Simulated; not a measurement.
Input:

Input:
```yaml
crystal:
  periodic: [false, false, false]
  atoms:
    - {symbol: C, position_ang: [-0.07275672, 1.12916893, 0.00212857]}
    - {symbol: S, position_ang: [-0.04234019, -0.64860717, -0.00102657]}
    - {symbol: H, position_ang: [1.30459006, -0.82487224, -0.00447189]}
    - {symbol: H, position_ang: [-1.11267682, 1.44681760, 0.00510357]}
    - {symbol: H, position_ang: [0.46310493, 1.48883727, 0.88953771]}
    - {symbol: H, position_ang: [0.45896518, 1.49191853, -0.88651564]}
basis:
  gaussian:
    orbitals: def2-SVP
hamiltonian:
  xc: {name: PBE0}
total_charge: 1
magnetization: {spin_polarized: true, initial_magnetization: 1}
```

Task: Which total energy does the run end on?

Result: -438.00986 Eh (PBE0/def2-SVP). The basis has 52 functions.
